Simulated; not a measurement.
# Worked example: SiH2(SiH3)F + C2H2F3 → SiH3(SiH2) + C2H2F4

Species: SiH2(SiH3)F, singlet; C2H2F3 `[CH2]C(F)(F)F`, doublet; SiH3(SiH2), doublet; C2H2F4 (norflurane) `FCC(F)(F)F`, singlet. A radical takes F: the energy is the difference in strength between the Si–F bond broken and the C–F bond made.

Shapes, held fixed at every level: PBE0-D4/def2-TZVP. Programs: an electronic-structure code. The zero-point and thermal change to 298 K, harmonic and unscaled (PBE0-D4/def2-TZVP), is +6.9 kJ/mol.

At CCSD(T)/CBS estimate; 1 Eh = 2625.50 kJ/mol:

```
    species  energy (Eh)
SiH2(SiH3)F  -681.000670
     C2H2F3  -376.619628
 SiH3(SiH2)  -581.093668
     C2H2F4  -476.471257
```

**Question.** Work out ΔH(298 K) of the reaction at this level.

**Answer.** 
1. Products less reactants: (-581.093668) + (-476.471257) − [(-681.000670) + (-376.619628)] = 0.055373 Eh = +145.4 kJ/mol.
2. With the thermal change: +145.4 + (+6.9) = +152.3 kJ/mol.

Other levels give +116.1 (CCSD(T)/def2-SVP) to +159.2 kJ/mol (BHLYP-D4/def2-TZVPP). No measured value is set beside it here. Open shells run unrestricted. The CBS estimate extrapolates MP2 from def2-TZVPP and def2-QZVPP and adds CCSD(T) − MP2 in the triple-zeta set, cores frozen.

Run times: 28 of the runs behind this (inputs of 7 to 8 atoms) needed 1.1 s to 2.1 min of wall time each (median 5.8 s), on 2 to 4 threads (processor not recorded). For example: BHLYP-D4/def2-TZVPP single point (4 runs), 1.4 to 4.6 s each; PBE0-D4/def2-TZVP vibrational analysis (4 runs), 40 s to 2.1 min each. Each time covers all that its run computed. The program was a development build.
